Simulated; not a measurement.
Working through a rigid scan of one bond length of C3H2N, SMILES C#CC=[N]

With the program's Python interface.

The cells in order, each with its output:

**Cell 1**
```python
import dft as az
import numpy as np

c3h2n = (
    az.Crystal.molecule()
    .atom("C", [1.4272, -0.1985, -0.5515])
    .atom("C", [0.3157, -0.0605, -0.1057])
    .atom("C", [-1.0074, 0.103, 0.4258])
    .atom("N", [-1.7896, 1.0093, -0.0561])
    .atom("H", [2.403, -0.3196, -0.9429])
    .atom("H", [-1.349, -0.5337, 1.2304])
)
```

**Cell 2**
```python
symbols = [site.symbol for site in c3h2n.cartesian_sites]
start = np.array([site.position_ang for site in c3h2n.cartesian_sites])
axis = (start[2] - start[1]) / np.linalg.norm(start[2] - start[1])
moving = [2, 3, 5]
lengths, energies = [1.22, 1.32, 1.44, 1.58, 1.79, 2.15, 2.58, 3.16], []
for length in lengths:
    xyz = start.copy()
    xyz[moving] += (length - np.linalg.norm(start[2] - start[1])) * axis
    point = az.Crystal.molecule()
    for symbol, place in zip(symbols, xyz):
        point = point.atom(symbol, place.tolist())
    model = point.calculation()
    model = model.basis(gaussian="6-31G*")
    model = model.functional("r2SCAN").spin("collinear", total=1)
    summary = model.run(threads=1, pin="off").report
    energies.append(summary["free_energy_ev"])
    print(f"r = {length:6.3f} A  E = {energies[-1]:.5f} eV  <S^2> = {abs(summary['mean_field']['state']['spin_squared']):.3f}")

print("energy above the lowest point (eV):", [round(e - min(energies), 3) for e in energies])
```
Output:
```text
r =  1.220 A  E = -4625.19620 eV  <S^2> = 0.794
r =  1.320 A  E = -4626.12317 eV  <S^2> = 0.781
r =  1.440 A  E = -4626.37335 eV  <S^2> = 0.775
r =  1.580 A  E = -4626.04700 eV  <S^2> = 0.773
r =  1.790 A  E = -4625.08776 eV  <S^2> = 0.774
r =  2.150 A  E = -4623.48667 eV  <S^2> = 0.817
r =  2.580 A  E = -4622.55994 eV  <S^2> = 0.887
r =  3.160 A  E = -4622.29833 eV  <S^2> = 0.819
energy above the lowest point (eV): [1.177, 0.25, 0.0, 0.326, 1.286, 2.887, 3.813, 4.075]
```

Reading the output:
- Total energies depend on the basis set; only differences at equal settings carry meaning.
- The rest of the molecule is held rigid at a force-field or estimated start geometry, and the basis set is modest; single-reference methods fail as a bond breaks.
- The run takes the species as open-shell (spin multiplicity 2), which needn't be its ground state.
- The expectation value of S² is noticeably off S(S+1) in at least one run, so that state is spin-contaminated.
- Hardware and time: 43 s on 1 thread of Arm Neoverse V1, on a shared host, peak memory 0.23 GiB.
